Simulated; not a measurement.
Chalcopyrite AgAlSe2, treated with rVV10 (PAW).

The input as run:

Input:
```yaml
crystal:
  lattice:
    - [-3.012055905, 3.012055905, 5.5039820507]
    - [3.012055905, -3.012055905, 5.5039820507]
    - [3.012055905, 3.012055905, -5.5039820507]
  atoms:
    - { symbol: Al, position: [0.5, 0.5, 0.0] }
    - { symbol: Al, position: [0.25, 0.75, 0.5] }
    - { symbol: Ag, position: [0.0, 0.0, 0.0] }
    - { symbol: Ag, position: [0.75, 0.25, 0.5] }
    - { symbol: Se, position: [0.875, 0.8389017643, 0.4639017643] }
    - { symbol: Se, position: [0.1610982357, 0.625, 0.0360982357] }
    - { symbol: Se, position: [0.375, 0.4110982357, 0.5360982357] }
    - { symbol: Se, position: [0.5889017643, 0.125, 0.9639017643] }
basis:
  ecutwfc: 520
  ecutrho_ratio: 4
  xc_grid: 2
kpoints:
  mp_grid: { grid: [8, 8, 8] }
hamiltonian:
  xc: { exchange: rpw86, correlation: pbe }
  dispersion: rvv10
  pseudopotentials: { kind: paw }
scf:
  occupations: { method: fermi_dirac, width: 0.01 }
output:
  forces: true
  stress: true
  eigenvalues: true
relax:
  f_tol: 0.004
  escape_saddle: false
  max_steps: 80
  cell: { stress_tol: 0.02, fix: [volume] }
```

The run printed, among other lines:

```
Relaxation: its limit of steps is 80 (relax.max_steps)
Crystal: 8 atoms, lattice volume = 199.739 Å³
Basis set: ecut = 520 eV, 5413 PW (Γ), exchange–correlation on 108×108×108 points (8 copies of the dense FFT grid, shifted against one another)
Bands: 65, of which v1, the nominal top of the filled ones, is band 54 counted from 1 (53 counted from 0)
Symmetry: 8 space group operations
Space group: I-42d (ITA 122), of the structure as read, at distance tolerance 5.8e-5 Å
k-points: 59 of 512 (time reversal used)
Functional: x = rpw86, c = pbe(β = 0.06672455060314922) + rvv10(b = 6.3, C = 0.0093)
SCF iter   1: F=—  HF=-38360.947914 eV  |F-HF|=—  |Δ(HF+E_count)|=         —  Δρ=5.30e-3  dr2=5.37e-2
SCF iter   2: F=—  HF=-38360.933931 eV  |F-HF|=—  |Δ(HF+E_count)|=   1.40e-2  Δρ=1.80e-3  dr2=5.24e-3
  ...
SCF 1 converged in 7 iterations: F = -38360.933405 eV  dr2 = 3.50e-8
Crystal: 8 atoms, lattice volume = 199.739 Å³
Initial density: handed on by an earlier stage of this run
SCF 2 converged in 5 iterations: F = -38360.933738 eV  dr2 = 9.12e-9
Crystal: 8 atoms, lattice volume = 199.739 Å³
SCF iter   5: F=—  HF=-38360.933739 eV  |F-HF|=—  |Δ(HF+E_count)|=  4.44e-10  Δρ=2.47e-7  dr2=4.72e-11
SCF iter   6: F=-38360.933739 eV  HF=-38360.933739 eV  |F-HF|=0.00e0  |Δ(HF+E_count)|=  3.42e-10  Δρ=2.55e-8  dr2=9.50e-13
SCF 3 converged in 6 iterations: F = -38360.933739 eV  dr2 = 9.50e-13
SCF converged after 6 iterations
Free energy (F): -38360.933739 eV
Internal energy: -38360.933739 eV  (E = F + TS)
E sigma→0 (E₀):  -38360.933739 eV
Fermi energy:    7.418279 eV
--- Forces (eV/Å), atoms counted from 1 ---
  atom   1  Al     0.00000000    -0.00000000     0.00000000
  atom   2  Al     0.00000000     0.00000000     0.00000000
  atom   3  Ag     0.00000000     0.00000000     0.00000000
  atom   4  Ag     0.00000000    -0.00000000     0.00000000
  atom   5  Se    -0.00056778    -0.00000000     0.00000000
  atom   6  Se     0.00000000     0.00056778     0.00000000
  atom   7  Se     0.00056778    -0.00000000     0.00000000
  atom   8  Se    -0.00000000    -0.00056778     0.00000000
--- Stress (GPa, compression-positive) ---
        1.166218      -0.000000       0.000000
       -0.000000       1.166218      -0.000000
        0.000000       0.000000       1.144202
  P = ⅓ Tr σ = 1.1589 GPa (11.589 kbar)
```

The cell is one volume of an energy–volume scan, off the minimum.

The PAW data were made under PBE.
